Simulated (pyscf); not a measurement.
Thermochemistry of product channels of `[OH3+]` + `[CH2]=[CH2]` on the singlet surface, in kJ/mol, from ωB97M-D3(BJ)/def2-TZVP energies (ideal gas, 1 atm, RRHO with modes under 100 cm⁻¹ raised to 100, one conformer, R ln 2 for rigid chiral ones). Single points on ωB97X-D3(BJ)/def2-SVP structures (PySCF, gas phase). The ethyl cation, written `[CH2+][CH3]`, is the hydrogen-bridged ion here, not the open form that its SMILES draws.

| products | ΔE | ΔH(298 K) | ΔG(298 K) | ΔG(600 K) |
|---|---|---|---|---|
| `[OH2]` + `[CH2+][CH3]` | (withheld) | +8.3 | +6.7 | (withheld) |
| `[CH2]=[CH][OH2+]` + `[H][H]` | +48.2 | +31.0 | +33.3 | +33.7 |

Some entries are withheld; supply them.


- `[OH2]` + `[CH2+][CH3]`, ΔE: +16.6
- `[OH2]` + `[CH2+][CH3]`, ΔG(600 K): +5.0

These are energies of the channels, which say nothing of barriers. H₂C=CH–OH₂⁺ lies 102.1 kJ/mol over its isomer H₃C–CH=OH⁺, and others may lie lower still (electronic energy, ωB97M-D3(BJ)).
